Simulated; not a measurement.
**Static dielectric constant of 2H-SiC at several levels of theory**

No measured value is used here.

```tsv
level (code)	value	cell (Å³/atom)
LDA	10.5	10.14
BLYP	10.4	10.73
PBE	10.6	10.50
PBEsol	10.7	10.34
revPBE	10.6	10.62
RPBE	10.6	10.66
PBE-D3(BJ)	10.5	10.28
r²SCAN	(withheld)	10.34
```

Q: What belongs in the gaps?

A: 
- r²SCAN, value: 10.0

For crystals that are not cubic the mean over three axes is given.  PBE-D3(BJ): the dispersion coefficients are held fixed in the derivatives. Each level is taken at its own relaxed cell. Cutoffs and k meshes differ between the levels. The program's density-functional and Hartree–Fock values are scalar-relativistic unless marked +SOC, with PAW data made under PBE.
